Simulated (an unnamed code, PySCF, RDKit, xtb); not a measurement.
# BSiH3F: from the formula to a structure, part 2 of 2

Given the formula BSiH3F (odd number of electrons) and nothing else, which arrangement of the atoms is the most stable in the gas at 298.15 K, and what are its properties?

xtb, the unnamed code and PySCF; isolated molecules. Earlier steps stand in the parts before.

## (12) Density, orbitals and dipole (PBE0/def2-TZVPD)

input.yaml reads:

```yaml
crystal:
  periodic: [false, false, false]
  atoms:
    - symbol: B
      position_ang: [-1.273368, 1.627801, -0.512362]
    - symbol: F
      position_ang: [-1.594559, 2.917915, -0.418664]
    - symbol: Si
      position_ang: [-0.415106, 0.924707, -2.146451]
    - symbol: H
      position_ang: [-1.518307, 0.910393, 0.415399]
    - symbol: H
      position_ang: [-0.044943, -0.505434, -2.276347]
    - symbol: H
      position_ang: [-0.068540, 1.727746, -3.345402]
basis:
  gaussian: {orbitals: def2-TZVPD}
magnetization: {spin_polarized: true, initial_magnetization: 1}
hamiltonian: {xc: {name: PBE0}}
output: {forces: true, orbitals: {seedname: orbitals}}
```

On the command line:

```bash
$ dft run input.yaml --threads 1 --pin off --max-ram 2610MiB --events-out events.jsonl --progress --plain --runs-dir runs
```

Log, cut to the lines that bear on the results:

```text
Warning: RAYON_NUM_THREADS=1 ignored (pool sized by the plan → 1); use --threads N
Functional definition: PBE0
  name "PBE0"
[...]
811 factors; their error is unknown
[...]
mean field -11313.91944717 eV, -415.7788708334 hartree, gradient 5.2e-5 eV, S^2 0.755963; 0 other end points of the search recorded, 0 dependent functions left out
[...]
reference -11313.91948418 eV, -415.7788721935 hartree; 16, 15 occupied and 131, 132 virtual orbitals, 811 factors
Total energy: -11313.91948418 eV, -415.7788721935 hartree
Atom 0 at    -1.273368     1.627801    -0.512362 Å, force     0.044850     0.128371    -0.169074 eV/Å
Atom 1 at    -1.594559     2.917915    -0.418664 Å, force     0.039629    -0.192853     0.005493 eV/Å
Atom 2 at    -0.415106     0.924707    -2.146451 Å, force    -0.041727     0.040336     0.078723 eV/Å
Atom 3 at    -1.518307     0.910393     0.415399 Å, force    -0.015719     0.002198     0.035137 eV/Å
Atom 4 at    -0.044943    -0.505434    -2.276347 Å, force    -0.015344     0.035555     0.016843 eV/Å
Atom 5 at    -0.068540     1.727746    -3.345402 Å, force    -0.011689    -0.013607     0.032879 eV/Å
Dipole moment:     0.102638    -0.194358    -0.139612 e Å
```

Run time: 12 s. Hardware: 1 thread of Intel Xeon at 2.50GHz (Skylake/Cascade Lake), shared host; peak memory 0.29 GiB.

## (13) Frequencies after a tight-binding relaxation (GFN2-xTB)

start.xyz reads:

```xyz
6
c123b
B     -1.273368     1.627801    -0.512362
F     -1.594559     2.917915    -0.418664
Si    -0.415106     0.924707    -2.146451
H     -1.518307     0.910393     0.415399
H     -0.044943    -0.505434    -2.276347
H     -0.068540     1.727746    -3.345402
```

On the command line:

```bash
$ xtb start.xyz --gfn 2 --ohess tight --uhf 1
```

Log, cut to the lines that bear on the results:

```text
* xtb version 6.7.1
[...]
          :  # basis functions                  21          :
[...]
          :  # electrons                        17          :
[...]
          :  Hamiltonian                  GFN2-xTB          :
[...]
          :  net charge                          0          :
          :  unpaired electrons                  1          :
[...]
   *** convergence criteria satisfied after 13 iterations ***
[...]
   *** GEOMETRY OPTIMIZATION CONVERGED AFTER 9 ITERATIONS ***
[...]
   *** convergence criteria satisfied after 3 iterations ***
[...]
         ::                     SUMMARY                     ::
         :::::::::::::::::::::::::::::::::::::::::::::::::::::
         :: total energy              -9.215581292359 Eh    ::
         :: gradient norm              0.000031988879 Eh/a0 ::
         :: HOMO-LUMO gap              2.258258414495 eV    ::
         ::.................................................::
         :: SCC energy                -9.270385910328 Eh    ::
         :: -> isotropic ES            0.042246517325 Eh    ::
         :: -> anisotropic ES          0.001838509333 Eh    ::
         :: -> anisotropic XC         -0.001694715591 Eh    ::
         :: -> dispersion             -0.002445573178 Eh    ::
         :: repulsion energy           0.054804617969 Eh    ::
         :: add. restraining           0.000000000000 Eh    ::
         :: total charge               0.000000000000 e     ::
         :::::::::::::::::::::::::::::::::::::::::::::::::::::
[...]
         9        1.0000           -0.2979215              -8.1069 (HOMO)
        10                         -0.2149321              -5.8486 (LUMO)
[...]
     #   Z          covCN         q      C6AA      α(0)
     1   5 B        2.607     0.250    18.144     7.222
     2   9 F        0.724    -0.306    12.399     4.158
     3  14 Si       2.788     0.337   181.731    29.597
     4   1 H        0.936    -0.101     5.595     3.698
     5   1 H        0.918    -0.099     5.526     3.677
     6   1 H        0.918    -0.081     4.931     3.473
[...]
          | TOTAL ENERGY               -9.215581292359 Eh   |
          | TOTAL ENTHALPY             -9.180562560196 Eh   |
          | TOTAL FREE ENERGY          -9.212695988408 Eh   |
          | GRADIENT NORM               0.000031815594 Eh/α |
[...]
```

## (14) Electronic excitations (TD-PBE0/def2-SVPD)

geometry.xyz reads:

```xyz
6
BFH3Si
B     -1.273368     1.627801    -0.512362
F     -1.594559     2.917915    -0.418664
Si    -0.415106     0.924707    -2.146451
H     -1.518307     0.910393     0.415399
H     -0.044943    -0.505434    -2.276347
H     -0.068540     1.727746    -3.345402
```

run.py reads:

```python
from pyscf import gto, dft, tdscf

mol = gto.M(
    atom='geometry.xyz',
    basis='def2-svpd',
    spin=1,
    max_memory=1860,
    verbose=3,
    charge=0,
)

myscf = dft.UKS(mol)
myscf.xc = 'pbe0'
myscf = myscf.density_fit(auxbasis='def2-universal-jkfit')
myscf.grids.level = 2
myscf.max_cycle = 100
myscf.kernel()
if not myscf.converged:
    myscf = myscf.newton().run(myscf.mo_coeff, myscf.mo_occ)

e_final = myscf.e_tot
print('E(%s) = %.9f' % ('PBE0', e_final))

td = tdscf.TDA(myscf)
td.nstates = 5
td.kernel()
td.analyze()
roots = td.e * 27.211386
osc = td.oscillator_strength()
print('state   eV      nm      f')
for i, (w, f) in enumerate(zip(roots, osc), 1):
    print('%3d %9.4f %8.1f %9.5f' % (i, w, 1239.842 / w, f))
```

On the command line:

```bash
$ OMP_NUM_THREADS=1 python run.py
```

Log:

```text
WARN: HOMO -0.182544137296146 >= LUMO -0.182544137296146

converged SCF energy = -415.536433359021  <S^2> = 0.75521107  2S+1 = 2.0052043
E(PBE0) = -415.536433359
Excitation energies (eV)
[3.41891108 4.10862951 4.99710843 5.21506865 5.32506805]

** Excitation energies and oscillator strengths **
state   eV      nm      f
  1    3.4189    362.6   0.00009
  2    4.1086    301.8   0.15343
  3    4.9971    248.1   0.02604
  4    5.2151    237.7   0.01976
  5    5.3251    232.8   0.00046
```

The roots found:

| excited state | energy (eV) | strength |
| --- | --- | --- |
| 1 | 3.419 | 0.0001 |
| 2 | 4.109 | 0.1534 |
| 3 | 4.997 | 0.0260 |
| 4 | 5.215 | 0.0198 |
| 5 | 5.325 | 0.0005 |

## (15) The cation at the same geometry (PBE0/def2-TZVPD)

input.yaml reads:

```yaml
crystal:
  periodic: [false, false, false]
  atoms:
    - {symbol: B, position_ang: [-1.273368, 1.627801, -0.512362]}
    - {symbol: F, position_ang: [-1.594559, 2.917915, -0.418664]}
    - {symbol: Si, position_ang: [-0.415106, 0.924707, -2.146451]}
    - {symbol: H, position_ang: [-1.518307, 0.910393, 0.415399]}
    - {symbol: H, position_ang: [-0.044943, -0.505434, -2.276347]}
    - {symbol: H, position_ang: [-0.068540, 1.727746, -3.345402]}
basis:
  gaussian:
    orbitals: def2-TZVPD
hamiltonian:
  xc: {name: PBE0}
total_charge: 1
```

On the command line:

```bash
$ dft run input.yaml --threads 1 --pin off --max-ram 2610MiB --events-out events.jsonl --progress --plain --runs-dir runs
```

Log:

```text
Warning: RAYON_NUM_THREADS=1 ignored (pool sized by the plan → 1); use --threads N
[... 2 set-up lines as earlier in the session ...]
  parameter a = 0.25
  parameter kappa = 0.804
  parameter beta = 0.06672455060314922
  exchange = (1 - a)*pbe_x(kappa = kappa, mu = beta*pi^2/3) + a*exact_x
  correlation = pbe_c(beta = beta)
811 factors; their error is unknown
mean field evaluation 1: about -11297.7079 eV, gradient 7.2e1 eV
mean field evaluation 2: about -11204.7031 eV, gradient 2.0e2 eV
mean field evaluation 4: about -11305.3357 eV, gradient 5.5e0 eV
mean field evaluation 8: about -11305.4241 eV, gradient 1.6e-1 eV
mean field -11305.42417408 eV, -415.4666753056 hartree, gradient 1.6e-5 eV, S^2 0.000000; 0 other end points of the search recorded, 0 dependent functions left out
reference -11305.42420789 eV, -415.4666765482 hartree; 15, 15 occupied and 132, 132 virtual orbitals, 811 factors
Total energy: -11305.42420789 eV, -415.4666765482 hartree
```

Run time: 6.3 s. Hardware: 1 thread of Intel Xeon at 2.50GHz (Skylake/Cascade Lake), shared host; peak memory 0.38 GiB.

Difference from the parent: 8.50 eV. Only this spin of the product was run; a higher spin can lie lower.

## (16) The anion at the same geometry (PBE0/def2-TZVPD)

Changes to input.yaml since step 15:

```diff
@@ -10,6 +10,5 @@
 basis:
-  gaussian:
-    orbitals: def2-TZVPD
-hamiltonian:
-  xc: {name: PBE0}
-total_charge: 1
+  gaussian: {orbitals: def2-TZVPD}
+total_charge: -1
+hamiltonian: {xc: {name: PBE0}}
+scf: {lower_state_search: off}
```

On the command line:

```bash
$ dft run input.yaml --threads 1 --pin off --max-ram 2610MiB --events-out events.jsonl --progress --plain --runs-dir runs
```

Log, cut to the lines that bear on the results:

```text
Warning: RAYON_NUM_THREADS=1 ignored (pool sized by the plan → 1); use --threads N
[... 2 set-up lines as earlier in the session ...]
[...]
811 factors; their error is unknown
[...]
mean field -11315.22461079 eV, -415.8268347118 hartree, gradient 2.9e-6 eV, S^2 0.000000; 0 other end points of the search recorded, 0 dependent functions left out
reference -11315.22464780 eV, -415.8268360720 hartree; 16, 16 occupied and 131, 131 virtual orbitals, 811 factors
Total energy: -11315.22464780 eV, -415.8268360720 hartree
Checks for a lower state left out: stability, starts, cluster_reference, orbital_swaps, neighbouring_geometries, increment
```

Run time: 4.5 s. Hardware: 1 thread of Intel Xeon at 2.50GHz (Skylake/Cascade Lake), shared host; peak memory 0.38 GiB.

Parent less the species with the added electron: 1.31 eV.

## (17) The quartet at the same geometry (PBE0/def2-TZVPD)

Changes to input.yaml since step 16:

```diff
@@ -10,5 +10,8 @@
 basis:
-  gaussian: {orbitals: def2-TZVPD}
-total_charge: -1
-hamiltonian: {xc: {name: PBE0}}
-scf: {lower_state_search: off}
+  gaussian:
+    orbitals: def2-TZVPD
+magnetization:
+  spin_polarized: true
+  initial_magnetization: 3
+hamiltonian:
+  xc: {name: PBE0}
```

On the command line:

```bash
$ dft run input.yaml --threads 1 --pin off --max-ram 2610MiB --events-out events.jsonl --progress --plain --runs-dir runs
```

Log, cut to the lines that bear on the results:

```text
Warning: RAYON_NUM_THREADS=1 ignored (pool sized by the plan → 1); use --threads N
[... 7 set-up lines as earlier in the session ...]
811 factors; their error is unknown
mean field evaluation 1: about -11307.5144 eV, gradient 1.6e1 eV
mean field evaluation 2: about -11307.6603 eV, gradient 1.7e1 eV
mean field evaluation 4: about -11308.6911 eV, gradient 1.0e0 eV
mean field evaluation 8: about -11308.7011 eV, gradient 4.3e-2 eV
mean field evaluation 16: about -11308.7148 eV, gradient 9.3e-5 eV
mean field -11308.71484682 eV, -415.5876052983 hartree, gradient 3.9e-5 eV, S^2 3.758668; 2 other end points of the search recorded, 0 dependent functions left out
reference -11308.71488799 eV, -415.5876068113 hartree; 17, 14 occupied and 130, 133 virtual orbitals, 811 factors
Total energy: -11308.71488799 eV, -415.5876068113 hartree
```

Wall time 13 s (1 thread of Intel Xeon at 2.50GHz (Skylake/Cascade Lake), shared host); peak memory 0.38 GiB.

It lies 5.20 eV above the doublet.

## (18) Stability of the SCF solution (PBE0/def2-SVP)

job.py reads:

```python
from pyscf import gto, dft

mol = gto.M(
    atom=[
    ('B', (-1.273368, 1.627801, -0.512362)),
    ('F', (-1.594559, 2.917915, -0.418664)),
    ('Si', (-0.415106, 0.924707, -2.146451)),
    ('H', (-1.518307, 0.910393, 0.415399)),
    ('H', (-0.044943, -0.505434, -2.276347)),
    ('H', (-0.068540, 1.727746, -3.345402)),
],
    verbose=3,
    spin=1,
    max_memory=1860,
    basis='def2-svp',
)

ks = dft.UKS(mol)
ks.xc = 'pbe0'
ks = ks.density_fit(auxbasis='def2-universal-jkfit')
ks.max_cycle = 100
ks.grids.level = 3
ks.kernel()
if not ks.converged:
    ks = ks.newton().run(ks.mo_coeff, ks.mo_occ)

etot = ks.e_tot
print('E(%s) = %.9f' % ('PBE0', etot))
mo_i, mo_e, stable_i, stable_e = ks.stability(internal=True, external=True, return_status=True)
print('stable: internal', stable_i, 'external', stable_e)
```

On the command line:

```bash
$ OMP_NUM_THREADS=1 python job.py
```

Log:

```text
WARN: HOMO -0.182295106757218 >= LUMO -0.182295106757218

converged SCF energy = -415.527743718092  <S^2> = 0.75489323  2S+1 = 2.0048873
E(PBE0) = -415.527743718
<class 'pyscf.df.df_jk.DFUKS'> wavefunction is stable in the internal stability analysis
<class 'pyscf.df.df_jk.DFUKS'> wavefunction is stable in the real -> complex stability analysis
<class 'pyscf.df.df_jk.DFUKS'> wavefunction has an UHF/UKS -> GHF/GKS instability
stable: internal True external False
```

The stability test raises a flag; for an open shell a flag towards a general spinor solution can be the free rotation of the spin.

## (19) Outcome

The summary covers parts 1 to 2.

```
                                               quantity                                                                   value
                                 lowest structure found                                                   FB[SiH2], doublet, Cs
                                          next finalist                              B[SiH]F, doublet, 1.2 kcal/mol higher in G
              share at equilibrium, among the finalists                                                                  88.6 %
                                                 funnel  23 starts, 7 minima at GFN2-xTB, 5 screening runs, 3 relaxed, 3 ranked
harmonic wavenumbers, lowest and highest (B3LYP/6-31G*)                                                        44 and 2640 cm⁻¹
                    rotational constants, same geometry                                               1.48, 0.1563, 0.1413 cm⁻¹
                        dipole moment (PBE0/def2-TZVPD)                                                                  1.25 D
   HOMO energy (highest over α and β) (PBE0/def2-TZVPD)                                                                -6.29 eV
    LUMO energy (lowest over α and β) (PBE0/def2-TZVPD)                                                                -3.11 eV
                  lowest excitation (TD-PBE0/def2-SVPD)                                                     3.42 eV (f = 0.000)
           strongest of the states computed, same level                                                     4.11 eV (f = 0.153)
     vertical ionisation energy (to the singlet cation)                                                                 8.50 eV
                             vertical electron affinity                                                                 1.31 eV
                          vertical quartet less doublet                                                                +5.20 eV
```

**Reading.** The search ends on `FB[SiH2]`. Its margin of 1.2 kcal/mol is inside the likely error of CCSD(T)/def2-TZVP with harmonic terms (about 2 kcal/mol), so the order of the first two is not settled. The thermal terms turn the order: in electronic energy alone `B[SiH]F` is lowest. HF/STO-3G, r2SCAN-D4/def2-SVP, B3LYP/6-31G* and HF/def2-TZVP already put its bonding pattern lowest among the structures in one piece; GFN2-xTB and MP2/def2-TZVP favour the doublet B[SiH]F. The stability test raises a flag; for an open shell a flag towards a general spinor solution can be the free rotation of the spin. The search is not exhaustive (a finite list of starts, one conformer a finalist), so a lower isomer can't be ruled out. Patterns outside the rules of the enumeration were met only by chance.
